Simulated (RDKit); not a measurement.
# [C3H5S2]− (SMILES CS/C=C\[S-]) at 3 levels

Wanted: a comparison of 3 runs (MMFF94, UFF, extended Hückel) of [C3H5S2]−. 

The results are computed with RDKit 2026.09.1.

## (1) The structure to begin with

[C3H5S2]− has 10 atoms, charge -1, and is taken as a singlet. SMILES: `CS/C=C\[S-]`. The coordinates come from a GFN2-xTB relaxation. This is one conformer, not always the lowest.

Bond lengths: C1–S2 1.822 Å, S2–C3 1.767 Å, C3–C4 1.347 Å, C4–S5 1.697 Å, C1–H6 1.087 Å, C1–H7 1.088 Å, C1–H8 1.086 Å, C3–H9 1.083 Å, C4–H10 1.094 Å. Some angles: C1–S2–C3 101.4°, S2–C3–C4 127.1°, C3–C4–S5 130.6°, S2–C1–H6 109.5°, S2–C1–H7 106.9°, S2–C1–H8 107.7°, S2–C3–H9 112.1°, C4–C3–H9 120.8°, C3–C4–H10 114.9°, S5–C4–H10 114.5°.

## (2) The energy at MMFF94 (run 1)

Input file mol.xyz:

```xyz
10

C     -1.535210    -0.541290     0.223150
S     -0.115650    -0.681200     1.357360
C      1.034920     0.438460     0.619000
C      1.434460     0.461860    -0.667270
S      0.958490    -0.491190    -1.987880
H     -2.007540     0.429960     0.350320
H     -1.145590    -0.654440    -0.786630
H     -2.229160    -1.341040     0.463490
H      1.449910     1.130760     1.340370
H      2.155360     1.248130    -0.911920
```

Input file job.py:

```python
# MMFF94 energy with RDKit
import json
import numpy as np
from rdkit import Chem
from rdkit.Chem import AllChem
from rdkit.Chem import rdDetermineBonds

mol = Chem.MolFromXYZFile("mol.xyz")
rdDetermineBonds.DetermineBonds(mol, charge=-1)
print("perceived SMILES:", Chem.MolToSmiles(Chem.RemoveHs(mol)))
symbols = [a.GetSymbol() for a in mol.GetAtoms()]
start = mol.GetConformer().GetPositions().copy()

props = AllChem.MMFFGetMoleculeProperties(mol, mmffVariant="MMFF94")
ff = AllChem.MMFFGetMoleculeForceField(mol, props)
e = ff.CalcEnergy()
g = np.array(ff.CalcGrad()).reshape(-1, 3)
print(f"MMFF94 energy {e:.5f} kcal/mol, gradient norm {np.linalg.norm(g):.4f} kcal/mol/angstrom")
print("atom  type  charge   gradient")
for i, a in enumerate(symbols):
    print(f"{a:<2}{i + 1:<3} {props.GetMMFFAtomType(i):4d} {props.GetMMFFPartialCharge(i):8.4f}  " + " ".join(f"{c:9.4f}" for c in g[i]))
names = ["Bond", "Angle", "StretchBend", "Oop", "Torsion", "VdW", "Ele"]
terms = []
for name in names:
    for other in names:
        getattr(props, f"SetMMFF{other}Term")(other == name)
    terms.append(AllChem.MMFFGetMoleculeForceField(mol, props).CalcEnergy())
    print(f"{name:<12} {terms[-1]:11.5f} kcal/mol")
json.dump(dict(symbols=symbols, start=start.tolist(), energy=e, gradient=g.tolist(), charges_other=[props.GetMMFFPartialCharge(i) for i in range(len(symbols))], atom_types=[str(props.GetMMFFAtomType(i)) for i in range(len(symbols))], energy_term_names=names, energy_terms=terms), open("results.json", "w"))
```

Launch:

```console
$ python job.py
```

Output:

```text
perceived SMILES: CS/C=C\[S-]
MMFF94 energy 10.50944 kcal/mol, gradient norm 60.4868 kcal/mol/angstrom
atom  type  charge   gradient
C 1      1   0.2300   -19.3699   -0.5966   -5.4107
S 2     15  -0.3310    -4.7434   -6.3827   -0.0244
C 3      2  -0.0490     7.8213    6.0835  -11.1873
C 4      2  -0.2000     5.7511   -7.8994  -17.2069
S 5     72  -0.9500   -21.1303    6.0291   34.3705
H 6      5   0.0000     2.7824   -2.2706    1.1528
H 7      5   0.0000    27.1402    3.0808   -6.1747
H 8      5   0.0000     5.0906    1.5942    2.0513
H 9      5   0.1500    -4.5809   -3.5479    4.8949
H 10     5   0.1500     1.2390    3.9095   -2.4654
Bond             0.84699 kcal/mol
Angle            3.33540 kcal/mol
StretchBend      0.09388 kcal/mol
Oop              0.01101 kcal/mol
Torsion          1.84604 kcal/mol
VdW             12.63730 kcal/mol
Ele             -8.26117 kcal/mol
```

Wall time 0.16 s (1 thread of Intel Xeon Platinum 8488C (Sapphire Rapids), shared host).

## (3) A single-point energy at UFF (run 2)

mol.xyz is that of step 2.

Input file ff.py:

```python
import json
import numpy as np
from rdkit import Chem
from rdkit.Chem import AllChem
from rdkit.Chem import rdDetermineBonds

m = Chem.MolFromXYZFile("mol.xyz")
rdDetermineBonds.DetermineBonds(m, charge=-1)
print("perceived SMILES:", Chem.MolToSmiles(Chem.RemoveHs(m)))
symbols = [a.GetSymbol() for a in m.GetAtoms()]
start = m.GetConformer().GetPositions().copy()

ff = AllChem.UFFGetMoleculeForceField(m)
e = ff.CalcEnergy()
g = np.array(ff.CalcGrad()).reshape(-1, 3)
print(f"UFF energy {e:.5f} kcal/mol, gradient norm {np.linalg.norm(g):.4f} kcal/mol/angstrom")
json.dump(dict(symbols=symbols, start=start.tolist(), energy=e, gradient=g.tolist()), open("results.json", "w"))
```

Launch:

```console
$ python ff.py
```

Output:

```text
perceived SMILES: CS/C=C\[S-]
UFF energy 22.62711 kcal/mol, gradient norm 137.7414 kcal/mol/angstrom
```

Wall time 0.16 s (1 thread of Intel Xeon Platinum 8488C (Sapphire Rapids), shared host).

## (4) The charge distribution at extended Hückel (run 3)

mol.xyz is that of step 3.

Input file ff.py:

```python
import json
import numpy as np
from rdkit import Chem
from rdkit.Chem import AllChem
from rdkit.Chem import rdDetermineBonds
from rdkit.Chem import rdEHTTools

molecule = Chem.MolFromXYZFile("mol.xyz")
symbols = [a.GetSymbol() for a in molecule.GetAtoms()]
start = molecule.GetConformer().GetPositions().copy()

molecule.GetAtomWithIdx(0).SetFormalCharge(-1)  # sets the electron count
ok, res = rdEHTTools.RunMol(molecule, keepOverlapAndHamiltonianMatrices=True)
if not ok:
    raise RuntimeError("the extended Hueckel run failed")
eps = np.array(res.GetOrbitalEnergies())
nel = res.numElectrons
homo = (nel + 1) // 2 - 1
print(f"{res.numOrbitals} orbitals, {nel} valence electrons, sum of one-electron energies {res.totalEnergy:.4f} eV")
for i in range(max(0, homo - 3), min(len(eps), homo + 4)):
    print(f"{i + 1:4d} {eps[i]:10.4f} eV", "(HOMO)" if i == homo else "(LUMO)" if i == homo + 1 else "")
q = np.array(res.GetAtomicCharges())
print("Mulliken charges:", " ".join(f"{a}{i + 1}={c:+.3f}" for i, (a, c) in enumerate(zip(symbols, q))))
op = res.GetReducedOverlapPopulationMatrix()
pairs = [(k, i, op[i * (i + 1) // 2 + k]) for i in range(len(symbols)) for k in range(i) if abs(op[i * (i + 1) // 2 + k]) > 0.1]
print("reduced overlap populations above 0.1")
for k, i, p in pairs:
    print(f"  {symbols[k]}{k + 1}-{symbols[i]}{i + 1} {p:7.3f}")
json.dump(dict(symbols=symbols, start=start.tolist(), energy=res.totalEnergy * 23.060548, homo=eps[homo], lumo=eps[homo + 1] if homo + 1 < len(eps) else None, orbital_energies=eps.round(4).tolist(), charges_mulliken=q.tolist(), bond_orders=[[k + 1, i + 1, round(p, 4)] for k, i, p in pairs], nel=nel), open("results.json", "w"))
```

Launch:

```console
$ python ff.py
```

Output:

```text
25 orbitals, 30 valence electrons, sum of one-electron energies -486.0037 eV
  12   -12.1036 eV
  13   -11.0425 eV
  14   -10.5186 eV
  15   -10.2584 eV (HOMO)
  16    -7.1523 eV (LUMO)
  17    -0.7158 eV
  18     3.1295 eV
Mulliken charges: C1=-0.149 S2=+0.200 C3=-0.356 C4=-0.159 S5=-0.669 H6=+0.023 H7=+0.030 H8=+0.029 H9=+0.034 H10=+0.016
reduced overlap populations above 0.1
  C1-S2   0.648
  S2-C3   0.733
  C3-C4   1.209
  C3-S5  -0.101
  C4-S5   0.850
  C1-H6   0.791
  C1-H7   0.789
  C1-H8   0.794
  C3-H9   0.800
  C4-H10   0.787
```

Wall time 0.16 s (1 thread of Intel Xeon Platinum 8488C (Sapphire Rapids), shared host).

Atomic charges (e):

| atom | Mulliken |
| --- | --- |
| C1 | -0.149 |
| S2 | +0.200 |
| C3 | -0.356 |
| C4 | -0.159 |
| S5 | -0.669 |
| H6 | +0.023 |
| H7 | +0.030 |
| H8 | +0.029 |
| H9 | +0.034 |
| H10 | +0.016 |

## (5) Overview of the runs

| run | level | task | energy (Eh) | largest force (eV/Å) | wall time |
| --- | --- | --- | --- | --- | --- |
| 1 | MMFF94 | energy | 0.016748 | 1.769 | 0.16 s |
| 2 | UFF | energy | 0.036059 | 4.367 | 0.16 s |
| 3 | extended Hückel | properties | -17.860307 | – | 0.16 s |

## (6) What came out

```
                      quantity         value
run 3: sum of orbital energies  -17.86031 Eh
            run 3: HOMO energy     -10.26 eV
            run 3: LUMO energy      -7.15 eV
          run 3: HOMO–LUMO gap       3.11 eV
```

Force-field and semi-empirical energies have zeros of their own, so their totals don't compare. All runs together took 0.48 s, the longest 0.16 s.
